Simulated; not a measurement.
Isomers of C₃H₅O, relaxed with PBE0-D4/def2-TZVP; electronic energies, one conformer each and not always the lowest. Functionals use def2-TZVPP; CBS adds triple-zeta CCSD(T) − MP2 to the MP2 limit of def2-TZVPP and def2-QZVPP.

Task: Order them by energy at frozen-core CCSD(T)/CBS, lowest first. (Best estimate.)
A. `CC[C]=O`•
B. `C=CC[O]`•
C. `[CH2]OC=C`•
D. `[CH2]C1CO1`•

Result: A (0.0 kJ/mol), C (122.8 kJ/mol), B (133.0 kJ/mol), D (138.7 kJ/mol).

Task: How do PBE-D4, B3LYP, ωB97M-V, r2SCAN-D4 place them (kJ/mol, against `CC[C]=O`•)? (Estimate.)

Result: The calculation gave: 
```tsv
isomer	PBE-D4	B3LYP	ωB97M-V	r2SCAN-D4
`[CH2]OC=C`•	117.1	114.8	121.9	114.6
`C=CC[O]`•	129.8	123.3	127.5	125.6
`[CH2]C1CO1`•	130.1	143.8	137.7	125.2
```

B3LYP here is the variant with VWN-RPA as its local correlation; programs differ in this.

Wall times of runs on species here: CCSD(T)/def2-TZVPP single point (4 runs), 45 s to 3 min each. They ran on 4 threads of AMD EPYC 9R45 or Intel Xeon Platinum 8488C (where recorded). Some shared hosts; development build.
